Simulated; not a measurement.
Basis-set extrapolation for C$_{4}$H$_{10}$S (`CCC(C)S`) (PBE0-D4/def2-TZVP geometry, frozen core). Multiplicity 1, RHF reference.

```json
{"": "HF", "def2-TZVPP": "-554.898242", "def2-QZVPP": "-554.917127"}
{"": "MP2 correlation", "def2-TZVPP": "-0.890779", "def2-QZVPP": "-0.950611"}
{"": "CCSD(T) correlation", "def2-TZVPP": "-0.992025", "def2-QZVPP": "not run"}
```

Energies in hartree. Use E(X) = E(∞) + A·exp(−7.88·√X) for Hartree–Fock and E(X) = E(∞) + B·X^(−2.97) for correlation, with X = 3 and 4, and add CCSD(T) minus MP2 of the smaller set to the MP2 limit.

Problem. What is the CCSD(T) energy at the basis-set limit?

Solution. HF limit: -554.917127 + (-0.018885) × 0.13774 = -554.91973. MP2 limit: -0.950611 + (-0.059832) × 0.74074 = -0.99493. Higher-order term: -0.992025 − (-0.890779) = -0.10125. Total: -556.01591 hartree, 329.9 kJ/mol below CCSD(T)/def2-TZVPP.

Wall-clock times of runs on this molecule (15 atoms): PBE0-D4/def2-TZVPP single point, 3.7 s; CCSD(T)/def2-TZVPP single point, 5.2 min. They ran on 4 threads of Intel Xeon. The hosts were shared, and the program was a development build.
